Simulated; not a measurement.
Input:

Input:
```yaml
crystal:
  periodic: [false, false, false]
  atoms:
    - {symbol: C, position_ang: [-0.15861997, -0.44840327, 0.84420222]}
    - {symbol: N, position_ang: [-0.05110176, 0.87639105, 0.02017386]}
    - {symbol: C, position_ang: [-0.06304151, -0.43537575, -0.65724438]}
    - {symbol: H, position_ang: [0.92160219, 1.19925050, -0.01676903]}
    - {symbol: H, position_ang: [-0.95121643, -0.63771648, -1.26523745]}
    - {symbol: H, position_ang: [0.86217217, -0.68803607, 1.21639129]}
    - {symbol: H, position_ang: [0.85512331, -0.70556113, -1.19734895]}
basis:
  gaussian:
    orbitals: def2-SVP
hamiltonian:
  xc: {name: PBE0}
total_charge: -1
```

Question: Which total energy does the run end on?

Answer: -132.97215 Eh (PBE0/def2-SVP). The basis has 62 functions.
